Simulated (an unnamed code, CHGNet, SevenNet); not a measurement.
Chalcopyrite AgAlSe₂: properties by level of theory

| level (code) | lattice parameter a (Å) | c axis length (Å) |
|---|---|---|
| CHGNet-r²SCAN | 6.128 | ___ |
| SevenNet-0 | ___ | ___ |
| SevenNet-l3i5 | 6.055 | 11.073 |
| LDA (unnamed code) | ___ | 10.977 |
| PBE (unnamed code) | ___ | 11.122 |
| HSE06 (unnamed code) | ___ | ___ |

### Question
What belongs in the gaps?

### Answer

- CHGNet-r²SCAN, c axis length (Å): 10.353
- SevenNet-0, lattice parameter a (Å): 6.060
- SevenNet-0, c axis length (Å): 11.109
- LDA (unnamed code), lattice parameter a (Å): 5.826
- PBE (unnamed code), lattice parameter a (Å): 6.029
- HSE06 (unnamed code), lattice parameter a (Å): 6.009
- HSE06 (unnamed code), c axis length (Å): 10.993

The unnamed code's density-functional and Hartree–Fock values are scalar-relativistic unless marked +SOC, with PAW data made under PBE.

The computed numbers hold no vibrational or temperature effects.
